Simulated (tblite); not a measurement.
Start geometry of `c1n(ccc1)C` from a force field or distance geometry (Å):
```
atom  x, y, z in Å
C1     1.8675    0.0130    0.2488
N2     0.4226    0.0083    0.0465
C3    -0.3448   -1.1235    0.0209
C4    -1.6586   -0.7134   -0.1905
C5    -1.6599    0.6902   -0.2599
C6    -0.3604    1.1130   -0.1199
H7     2.1464    0.9506    0.7405
H8     2.3404   -0.0528   -0.7272
H9     2.1471   -0.8371    0.8773
H10    0.0687   -2.1087    0.1376
H11   -2.5180   -1.3789   -0.2602
H12   -2.5204    1.3299   -0.4204
H13    0.0651    2.1099   -0.1113
```

What comes out of this run: GFN2-xTB geometry optimisation, gas phase in tblite 0.8.0?

```
atom  x, y, z in Å
C1     1.846    0.017    0.241
N2     0.422    0.005    0.077
C3    -0.360   -1.104    0.023
C4    -1.656   -0.718   -0.188
C5    -1.657    0.687   -0.271
C6    -0.363    1.099   -0.107
H7     2.156    0.941    0.729
H8     2.357   -0.055   -0.725
H9     2.155   -0.827    0.859
H10    0.060   -2.084    0.143
H11   -2.507   -1.364   -0.269
H12   -2.511    1.317   -0.428
H13    0.054    2.088   -0.103
```

The energy falls by 1.4 kcal/mol over 21 L-BFGS steps, the largest force on an atom goes from 1.40 to 0.008 eV/Å, and the atoms move by 0.021 Å rms after alignment. Among the bonds, C1–N2 and C3–C4 change most and about equally (-0.025 to -0.024 Å). Bonds longer at the end by more than 0.005 Å: 1 of 13; shorter: 8. Among the angles that change most is N2–C1–H8, from 107.8° to 111.2°. Rotational constants go from 8724, 3584, 2583 to 8909, 3613, 2613 MHz. The orientation of the end geometry is arbitrary; only internal coordinates are fixed.

Its GFN2-xTB frequencies are all real (lowest 32 cm⁻¹).

All values are computed, not measured.
